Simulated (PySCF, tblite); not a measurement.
# C₂H₃Al: bond homolysis, part 3 of 3

tblite 0.8.0 and PySCF 2.14.0. Atoms count from 0. The steps go on from the part before.

## (21) Single point (C2H radical): M06-2X/def2-TZVP

Geometry: PBE0-D3(BJ)/def2-SVP.

Job settings and geometry (Å):

```
{"job": {"kind": "sp", "xc": "M06-2X", "basis": "def2-TZVP", "grid": 3}, "charge": 0, "multiplicity": 2}
C      1.768466     0.512217     0.306756
C      0.610259     0.182917     0.166160
H      2.796460     0.804538     0.432057
```

The log of the run:

```text
coarse grid: 12832 points
cycle   1  E = -76.5811966282  dE =  1.708e-01  |g| = 1.924e-01  |ddm| = 1.086e+00
cycle   2  E = -76.5890888271  dE = -7.892e-03  |g| = 1.810e-01  |ddm| = 6.107e-01
cycle   3  E = -76.6027883360  dE = -1.370e-02  |g| = 7.573e-02  |ddm| = 1.601e-01
cycle   4  E = -76.6060343646  dE = -3.246e-03  |g| = 1.487e-02  |ddm| = 1.425e-01
cycle   5  E = -76.6064092410  dE = -3.749e-04  |g| = 7.289e-03  |ddm| = 5.153e-02
cycle   6  E = -76.6065371007  dE = -1.279e-04  |g| = 3.943e-03  |ddm| = 1.503e-02
cycle   7  E = -76.6066100901  dE = -7.299e-05  |g| = 1.532e-03  |ddm| = 2.084e-02
cycle   8  E = -76.6066150631  dE = -4.973e-06  |g| = 9.062e-04  |ddm| = 9.792e-03
final grid: 38048 points
cycle   9  E = -76.6069208855  dE = -3.467e-06  |g| = 9.975e-04  |ddm| = 6.875e-03
cycle  10  E = -76.6069212317  dE = -3.462e-07  |g| = 8.701e-04  |ddm| = 6.207e-03
cycle  11  E = -76.6069215951  dE = -3.634e-07  |g| = 3.548e-04  |ddm| = 1.942e-03
cycle  12  E = -76.6069217281  dE = -1.330e-07  |g| = 2.067e-04  |ddm| = 8.814e-04
cycle  13  E = -76.6069218676  dE = -1.395e-07  |g| = 9.148e-05  |ddm| = 9.596e-04
cycle  14  E = -76.6069219164  dE = -4.886e-08  |g| = 3.902e-05  |ddm| = 6.447e-04
cycle  15  E = -76.6069219291  dE = -1.267e-08  |g| = 2.759e-05  |ddm| = 3.906e-04
cycle  16  E = -76.6069219387  dE = -9.670e-09  |g| = 1.243e-05  |ddm| = 4.257e-04
converged SCF energy = -76.6069219387
```

Wall time 2.6 s (1 thread of Arm Neoverse V2, shared host).

## (22) Bond homolysis: M06-2X/def2-TZVP

This step combines the energies above: geometries from PBE0-D3(BJ)/def2-SVP, zero-point and thermal terms from PBE0-D3(BJ)/def2-SVP.

Job settings and geometry (Å):

```
{"job": {"kind": "bd", "cap": 8, "geom": {"xc": "PBE0", "basis": "def2-SVP", "d3": "d3bj", "grid": 1}, "hess": 1, "level": {"xc": "M06-2X", "basis": "def2-TZVP", "grid": 3}}, "charge": 0, "multiplicity": 1}
C      1.764032     0.514295     0.313255
C      0.598027     0.170884     0.186230
Al    -1.229108    -0.360460    -0.013918
H      2.789649     0.819293     0.430765
H     -2.168908     0.487550    -0.966097
H     -1.747921    -1.630210     0.778896
```

Output (the driver's rows laid out field by field):

```text
homolysis bond by bond, M06-2X/def2-TZVP // PBE0-D3(BJ)/def2-SVP

row 1
  atoms                   2 4
  elements                Al H
  length                  1.584
  fragments               formula C2H2Al, charge 0, multiplicity 2, smiles C#[C][AlH], kept yes, pieces 1, point_group Cs, largest_spin Al 0.848; formula H, charge 0, multiplicity 2, smiles [H], kept yes, pieces 1
  electronic              354.65
  zero_kelvin             333.83
  enthalpy                339.4
  free_energy             303.66

row 2
  atoms                   0 3
  elements                C H
  length                  1.0764
  fragments               formula C2H2Al, charge 0, multiplicity 2, smiles [C]#[C][AlH2], kept yes, pieces 1, point_group C2v, largest_spin C 1.153; formula H, charge 0, multiplicity 2, smiles [H], kept yes, pieces 1
  electronic              562.56
  zero_kelvin             532.15
  enthalpy                538.23
  free_energy             502.24

row 3
  atoms                   1 2
  elements                C Al
  length                  1.9133
  fragments               formula C2H, charge 0, multiplicity 2, smiles [C]#C, kept yes, pieces 1, point_group Cinfv, largest_spin C 1.187; formula AlH2, charge 0, multiplicity 2, smiles [AlH2], kept yes, pieces 1, point_group C2v, largest_spin Al 0.861
  electronic              532.52
  zero_kelvin             515.61
  enthalpy                520.57
  free_energy             475.88
```

It took 1.9 min on 1 thread of Arm Neoverse V2, shared host.

Some single points behind these values are not shown above.

Dissociation energies (kJ/mol, gas phase, 298 K for the thermal columns):

| bond | fragments | electronic | enthalpy | free energy |
| --- | --- | --- | --- | --- |
| Al2–H4 | C#[C][AlH] + [H] | 354.6 | 339.4 | 303.7 |
| C0–H3 | [C]#[C][AlH2] + [H] | 562.6 | 538.2 | 502.2 |
| C1–Al2 | [C]#C + [AlH2] | 532.5 | 520.6 | 475.9 |

## (23) Single point (C₂H₃Al): LDA/6-31G*

Geometry: PBE0-D3(BJ)/def2-SVP.

Job settings and geometry (Å):

```
{"job": {"kind": "sp", "xc": "LDA", "basis": "6-31G*", "grid": 3, "scf": {"conv": 1e-10, "max_cycle": 100}}, "charge": 0, "multiplicity": 1}
C      1.764032     0.514295     0.313255
C      0.598027     0.170884     0.186230
Al    -1.229108    -0.360460    -0.013918
H      2.789649     0.819293     0.430765
H     -2.168908     0.487550    -0.966097
H     -1.747921    -1.630210     0.778896
```

The log of the run:

```text
final grid: 76840 points
cycle   1  E = -318.4746782487  dE =  6.790e-02  |g| = 4.550e-01  |ddm| = 2.515e+00
cycle   2  E = -318.3560431086  dE =  1.186e-01  |g| = 7.479e-01  |ddm| = 1.284e+00
cycle   3  E = -318.5287061083  dE = -1.727e-01  |g| = 1.772e-01  |ddm| = 9.051e-01
cycle   4  E = -318.5342763977  dE = -5.570e-03  |g| = 9.813e-02  |ddm| = 1.918e-01
cycle   5  E = -318.5372448756  dE = -2.968e-03  |g| = 1.659e-02  |ddm| = 1.124e-01
cycle   6  E = -318.5373472890  dE = -1.024e-04  |g| = 1.651e-03  |ddm| = 1.959e-02
cycle   7  E = -318.5373484860  dE = -1.197e-06  |g| = 2.369e-04  |ddm| = 3.308e-03
cycle   8  E = -318.5373485073  dE = -2.133e-08  |g| = 1.881e-05  |ddm| = 4.229e-04
cycle   9  E = -318.5373485075  dE = -1.457e-10  |g| = 2.185e-06  |ddm| = 3.446e-05
cycle  10  E = -318.5373485075  dE = -2.785e-12  |g| = 4.467e-07  |ddm| = 4.723e-06
converged SCF energy = -318.5373485075
```

It took 1.1 s on 1 thread of Arm Neoverse V2, shared host.

## (24) Single point (C₂H₂Al radical, C#[C][AlH]): LDA/6-31G*

Geometry: PBE0-D3(BJ)/def2-SVP.

Job settings and geometry (Å):

```
{"job": {"kind": "sp", "xc": "LDA", "basis": "6-31G*", "grid": 3, "scf": {"conv": 1e-10, "max_cycle": 100}}, "charge": 0, "multiplicity": 2}
C      1.783989     0.509499     0.313041
C      0.628348     0.114000     0.232819
Al    -1.214612    -0.343061    -0.033889
H      2.803888     0.843505     0.396576
H     -1.809572    -1.604212     0.752212
```

The log of the run:

```text
final grid: 67032 points
cycle   1  E = -317.8394562817  dE =  1.687e-01  |g| = 3.447e-01  |ddm| = 1.729e+00
cycle   2  E = -317.2968043231  dE =  5.427e-01  |g| = 8.927e-01  |ddm| = 1.245e+00
cycle   3  E = -317.8820334733  dE = -5.852e-01  |g| = 2.269e-01  |ddm| = 1.029e+00
cycle   4  E = -317.8988519699  dE = -1.682e-02  |g| = 1.817e-01  |ddm| = 3.455e-01
cycle   5  E = -317.9161645401  dE = -1.731e-02  |g| = 2.078e-02  |ddm| = 1.383e-01
cycle   6  E = -317.9166614640  dE = -4.969e-04  |g| = 4.258e-03  |ddm| = 4.517e-02
cycle   7  E = -317.9166803399  dE = -1.888e-05  |g| = 1.077e-03  |ddm| = 9.720e-03
cycle   8  E = -317.9166814359  dE = -1.096e-06  |g| = 1.348e-04  |ddm| = 2.230e-03
cycle   9  E = -317.9166814575  dE = -2.158e-08  |g| = 3.753e-05  |ddm| = 2.701e-04
cycle  10  E = -317.9166814602  dE = -2.674e-09  |g| = 1.661e-05  |ddm| = 1.069e-04
cycle  11  E = -317.9166814607  dE = -4.972e-10  |g| = 4.050e-06  |ddm| = 4.558e-05
cycle  12  E = -317.9166814607  dE = -3.774e-11  |g| = 1.846e-06  |ddm| = 1.592e-05
converged SCF energy = -317.9166814607
```

Run time: 1.5 s. Hardware: 1 thread of Arm Neoverse V2, shared host.

## (25) Single point (H radical): LDA/6-31G*

Geometry: atom.

Job settings and geometry (Å):

```
{"job": {"kind": "sp", "xc": "LDA", "basis": "6-31G*", "grid": 3, "scf": {"conv": 1e-10, "max_cycle": 100}}, "charge": 0, "multiplicity": 2}
H      0.000000     0.000000     0.000000
```

The log of the run:

```text
final grid: 9808 points
cycle   1  E = -0.4746098911  dE = -4.794e-02  |g| = 3.889e-02  |ddm| = 4.989e-01
cycle   2  E = -0.4761220189  dE = -1.512e-03  |g| = 2.161e-03  |ddm| = 8.128e-02
cycle   3  E = -0.4761266692  dE = -4.650e-06  |g| = 1.058e-05  |ddm| = 4.225e-03
cycle   4  E = -0.4761266692  dE = -8.094e-11  |g| = 5.546e-06  |ddm| = 9.809e-06
converged SCF energy = -0.4761266692
```

Wall time 0.04 s (1 thread of Arm Neoverse V2, shared host).

## (26) Single point (C₂H₂Al radical, [C]#[C][AlH2]): LDA/6-31G*

Geometry: PBE0-D3(BJ)/def2-SVP.

Job settings and geometry (Å):

```
{"job": {"kind": "sp", "xc": "LDA", "basis": "6-31G*", "grid": 3, "scf": {"conv": 1e-10, "max_cycle": 100}}, "charge": 0, "multiplicity": 2}
C      1.850323     0.172489    -0.125079
C      0.634922     0.004880    -0.035126
Al    -1.258427    -0.260096     0.105048
H     -2.210744     0.690825    -0.726246
H     -1.781932    -1.419642     1.045367
```

The log of the run:

```text
final grid: 67032 points
cycle   1  E = -317.7631385209  dE =  1.465e-01  |g| = 3.462e-01  |ddm| = 1.698e+00
cycle   2  E = -317.3725557538  dE =  3.906e-01  |g| = 8.250e-01  |ddm| = 1.244e+00
cycle   3  E = -317.7625951728  dE = -3.900e-01  |g| = 3.143e-01  |ddm| = 1.152e+00
cycle   4  E = -317.8284330047  dE = -6.584e-02  |g| = 4.645e-02  |ddm| = 2.950e-01
cycle   5  E = -317.8297423665  dE = -1.309e-03  |g| = 1.980e-02  |ddm| = 1.219e-01
cycle   6  E = -317.8300433250  dE = -3.010e-04  |g| = 5.063e-03  |ddm| = 3.181e-02
cycle   7  E = -317.8300663937  dE = -2.307e-05  |g| = 1.303e-03  |ddm| = 8.808e-03
cycle   8  E = -317.8300678445  dE = -1.451e-06  |g| = 4.146e-04  |ddm| = 1.645e-03
cycle   9  E = -317.8300680542  dE = -2.097e-07  |g| = 4.505e-05  |ddm| = 8.615e-04
cycle  10  E = -317.8300680610  dE = -6.837e-09  |g| = 2.706e-05  |ddm| = 2.193e-04
cycle  11  E = -317.8300680616  dE = -5.977e-10  |g| = 9.082e-06  |ddm| = 7.445e-05
cycle  12  E = -317.8300680617  dE = -7.810e-11  |g| = 8.718e-07  |ddm| = 2.304e-05
converged SCF energy = -317.8300680617
```

Run time: 1.5 s. Hardware: 1 thread of Arm Neoverse V2, shared host.

## (27) Single point (C2H radical): LDA/6-31G*

Geometry: PBE0-D3(BJ)/def2-SVP.

Job settings and geometry (Å):

```
{"job": {"kind": "sp", "xc": "LDA", "basis": "6-31G*", "grid": 3, "scf": {"conv": 1e-10, "max_cycle": 100}}, "charge": 0, "multiplicity": 2}
C      1.768466     0.512217     0.306756
C      0.610259     0.182917     0.166160
H      2.796460     0.804538     0.432057
```

The log of the run:

```text
final grid: 38048 points
cycle   1  E = -75.8197041451  dE =  1.868e-01  |g| = 2.899e-01  |ddm| = 1.346e+00
cycle   2  E = -75.5316532542  dE =  2.881e-01  |g| = 7.012e-01  |ddm| = 1.026e+00
cycle   3  E = -75.8099099311  dE = -2.783e-01  |g| = 3.002e-01  |ddm| = 9.949e-01
cycle   4  E = -75.8607885821  dE = -5.088e-02  |g| = 7.248e-02  |ddm| = 1.965e-01
cycle   5  E = -75.8639640978  dE = -3.176e-03  |g| = 1.320e-02  |ddm| = 1.007e-01
cycle   6  E = -75.8640584449  dE = -9.435e-05  |g| = 3.621e-03  |ddm| = 1.222e-02
cycle   7  E = -75.8640685878  dE = -1.014e-05  |g| = 9.845e-04  |ddm| = 3.940e-03
cycle   8  E = -75.8640698596  dE = -1.272e-06  |g| = 1.055e-04  |ddm| = 2.063e-03
cycle   9  E = -75.8640698991  dE = -3.946e-08  |g| = 2.802e-05  |ddm| = 4.841e-04
cycle  10  E = -75.8640698996  dE = -5.716e-10  |g| = 6.634e-06  |ddm| = 5.127e-05
cycle  11  E = -75.8640698997  dE = -3.631e-11  |g| = 2.223e-06  |ddm| = 2.248e-05
converged SCF energy = -75.8640698997
```

Wall time 0.45 s (1 thread of Arm Neoverse V2, shared host).

## (28) Bond homolysis: LDA/6-31G*

This step combines the energies above: geometries from PBE0-D3(BJ)/def2-SVP, zero-point and thermal terms from PBE0-D3(BJ)/def2-SVP.

Job settings and geometry (Å):

```
{"job": {"kind": "bd", "cap": 8, "geom": {"xc": "PBE0", "basis": "def2-SVP", "d3": "d3bj", "grid": 1}, "hess": 1, "level": {"xc": "LDA", "basis": "6-31G*", "grid": 3, "scf": {"conv": 1e-10, "max_cycle": 100}}}, "charge": 0, "multiplicity": 1}
C      1.764032     0.514295     0.313255
C      0.598027     0.170884     0.186230
Al    -1.229108    -0.360460    -0.013918
H      2.789649     0.819293     0.430765
H     -2.168908     0.487550    -0.966097
H     -1.747921    -1.630210     0.778896
```

Output (the driver's rows laid out field by field):

```text
homolysis bond by bond, LDA/6-31G* // PBE0-D3(BJ)/def2-SVP

row 1
  atoms                   2 4
  elements                Al H
  length                  1.584
  fragments               formula C2H2Al, charge 0, multiplicity 2, smiles C#[C][AlH], kept yes, pieces 1, point_group Cs, largest_spin Al 0.846; formula H, charge 0, multiplicity 2, smiles [H], kept yes, pieces 1
  electronic              379.49
  zero_kelvin             358.67
  enthalpy                364.24
  free_energy             328.5

row 2
  atoms                   0 3
  elements                C H
  length                  1.0764
  fragments               formula C2H2Al, charge 0, multiplicity 2, smiles [C]#[C][AlH2], kept yes, pieces 1, point_group C2v, largest_spin C 1.06; formula H, charge 0, multiplicity 2, smiles [H], kept yes, pieces 1
  electronic              606.89
  zero_kelvin             576.48
  enthalpy                582.56
  free_energy             546.58

row 3
  atoms                   1 2
  elements                C Al
  length                  1.9133
  fragments               formula C2H, charge 0, multiplicity 2, smiles [C]#C, kept yes, pieces 1, point_group Cinfv, largest_spin C 1.165; formula AlH2, charge 0, multiplicity 2, smiles [AlH2], kept yes, pieces 1, point_group C2v, largest_spin Al 0.887
  electronic              579.39
  zero_kelvin             562.47
  enthalpy                567.43
  free_energy             522.74
```

It took 5.1 s on 1 thread of Arm Neoverse V2, shared host.

Some single points behind these values are not shown above.

Dissociation energies (kJ/mol, gas phase, 298 K for the thermal columns):

| bond | fragments | electronic | enthalpy | free energy |
| --- | --- | --- | --- | --- |
| Al2–H4 | C#[C][AlH] + [H] | 379.5 | 364.2 | 328.5 |
| C0–H3 | [C]#[C][AlH2] + [H] | 606.9 | 582.6 | 546.6 |
| C1–Al2 | [C]#C + [AlH2] | 579.4 | 567.4 | 522.7 |

## (29) Results

What follows sums up all 3 parts.

| quantity | value |
| --- | --- |
| strongest single infrared mode (GFN2-xTB) | 1762 cm⁻¹, 416 km/mol |
| zero-point energy (GFN2-xTB) | 18.8 kcal/mol |
| point group | C2v |
| rotational constants (main isotopes) | 130.12, 4.73, 4.57 GHz |
| bond enthalpy (ΔH), Al2–H4 (M06-2X/def2-TZVP) | 339.4 kJ/mol |
| bond enthalpy (ΔH), C0–H3 (M06-2X/def2-TZVP) | 538.2 kJ/mol |
| bond enthalpy (ΔH), C1–Al2 (M06-2X/def2-TZVP) | 520.6 kJ/mol |
| bond enthalpy (ΔH), Al2–H4 (LDA/6-31G*) | 364.2 kJ/mol |
| bond enthalpy (ΔH), C0–H3 (LDA/6-31G*) | 582.6 kJ/mol |

What this shows: No mode is imaginary among the 12: a minimum at this level. The strongest single mode, at 1762 cm⁻¹, moves mainly H5 and H4. Unscaled tight-binding wavenumbers are off by several per cent, some by more. Its intensities can rank the bands wrongly. Relaxing lowered the energy by 0.062 eV in 6 steps; the close pair that moved most is Al2–H5, from 1.550 to 1.584 Å (PBE0/def2-SVP). At M06-2X/def2-TZVP the bond enthalpy (ΔH) runs from 339.4 kJ/mol (Al2–H4) to 538.2 kJ/mol (C0–H3). At LDA/6-31G* the bond enthalpy (ΔH) runs from 364.2 kJ/mol (Al2–H4) to 582.6 kJ/mol (C0–H3).
